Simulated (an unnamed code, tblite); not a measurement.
TO(Γ) frequency (cm⁻¹) of solids drawn from the class of tetrahedrally bonded semiconductors and semimetals, at two levels: GFN2-xTB tight binding with its D4 term, in tblite, supercell at the zone centre, Fermi filling at 1000 K (free energies), no spin polarisation (tblite), and r²SCAN (PAW; the unnamed code).

```tsv
solid	GFN2-xTB	r²SCAN	shift (%)
zinc-blende CdTe	106	136	+28
zinc-blende BAs	567	697	+23
zinc-blende CuI	155	130	-16.1
zinc-blende BP	739	818	+10.7
zinc-blende ZnSe	153	204	+33
zinc-blende CdSe	111	163	+47
zinc-blende GaN (metastable phase)	509	546	+7.3
zinc-blende GaP	298	360	+21
zinc-blende CdS (metastable phase)	187	228	+22
cubic BN	912	1044	+14.5
```

The shifts run from -16.1 % to +47 %, with a median of +21 %.

Over all 10 rows r²SCAN is the larger in 9.

The unnamed code's runs of these crystals have no spin polarisation.

Spin–orbit coupling is left out, also for the solids with elements from indium on (zinc-blende CdTe, zinc-blende CuI); its size isn't shown.

Each level is taken at its own relaxed cell, except zinc-blende CuI under GFN2-xTB: that run uses an unrelaxed starting cell and finds imaginary modes away from Γ, so the only negative shift isn't comparable with the others. Caveats: the method was fitted mainly to molecules (GFN2-xTB: zinc-blende CdTe, zinc-blende BAs, zinc-blende CuI, zinc-blende BP, zinc-blende ZnSe, zinc-blende CdSe and 4 more); the run uses a supercell at the zone centre in place of a k mesh (GFN2-xTB: zinc-blende CdTe, zinc-blende BAs, zinc-blende CuI, zinc-blende BP, zinc-blende ZnSe, zinc-blende CdSe and 4 more). The unnamed code's density-functional and Hartree–Fock values are scalar-relativistic unless marked +SOC, with PAW data made under PBE.
